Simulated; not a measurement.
A run for the program: R-wB97M-V/def2-TZVPPD on CH4O (SMILES CO). Files ending in .json are basis or fitting sets from the Basis Set Exchange.

Input:
```yaml
crystal:
  periodic: [false, false, false]
  atoms:
    - {symbol: C, position_ang: [-0.18959984, -0.35027155, 0.18298513]}
    - {symbol: O, position_ang: [0.48929812, -0.80551941, 1.35222821]}
    - {symbol: H, position_ang: [-0.90401098, 0.44544238, 0.41406080]}
    - {symbol: H, position_ang: [-0.72878482, -1.20179257, -0.22782492]}
    - {symbol: H, position_ang: [0.51964067, 0.01102285, -0.56553982]}
    - {symbol: H, position_ang: [0.93739835, -0.05470029, 1.77985290]}
basis:
  gaussian:
    orbitals: def2-TZVPPD.json
hamiltonian:
  xc: {name: wB97M-V}
scf: {lower_state_search: off}
```

The log:

```
WARN dft: RAYON_NUM_THREADS=2 ignored (pool sized by the plan → 2); use --threads N
Functional definition: wB97M-V
these checks for a lower state are left out or cut short: stability, starts, cluster_reference, orbital_swaps, neighbouring_geometries, increment
integrals: 0.04 GiB planned
594 factors; their error is unknown
integrals: 0.08 GiB planned
203 factors; integrals over basis functions are off by at most 2.2e-5 eV
mean field: 0.58 GiB planned
mean field evaluation 1: about -3145.9445 eV, gradient 4.0e1 eV
mean field evaluation 2: about -3146.0650 eV, gradient 4.2e1 eV
mean field evaluation 4: about -3148.8911 eV, gradient 1.3e0 eV
mean field evaluation 8: about -3148.8854 eV, gradient 4.7e-1 eV
mean field evaluation 16: about -3148.8857 eV, gradient 8.1e-6 eV
mean field -3148.88566276 eV, -115.7194137149 hartree, gradient 8.1e-6 eV, S^2 0.000000; 0 other end points of the search recorded, 0 dependent functions left out
reference -3148.88571065 eV, -115.7194154749 hartree; 9, 9 occupied and 136, 136 virtual orbitals, 594 factors
Total energy: -3148.88571065 eV, -115.7194154749 hartree
Checks for a lower state left out: stability, starts, cluster_reference, orbital_swaps, neighbouring_geometries, increment
```

The run converged.

Cost: around 3 core-seconds (rough).
